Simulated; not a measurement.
We consider 1T (CdI2-type) ZrSe2, described by PBE-D4 (plane waves, PAW).

Rigid layers of the crystal as relaxed at this level are moved apart or together:

| run | k mesh | layer repeat (Å) | energy against free layers (meV/Å²) | gap on the mesh (eV) |
|---|---|---|---|---|
| 1 | 12×12×6 | 5.84 | -18.18 | not determined |
| 2 | 12×12×6 | 5.99 | -20.09 | not determined |
| 3 | 12×12×6 | 6.14 | -20.55 | 0.173 |
| 4 | 12×12×6 | 6.34 | -19.80 | 0.209 |
| 5 | 12×12×6 | 6.64 | -17.26 | 0.245 |
| 6 | 12×12×6 | 7.14 | -12.40 | 0.295 |
| 7 | 12×12×4 | 8.14 | -5.71 | 0.347 |
| 8 | 12×12×4 | 10.14 | -1.45 | 0.368 |

The lowest energy of these points lies at a layer repeat of 6.14 Å.

Spin–orbit coupling is not included.

The program is a first-principles code.
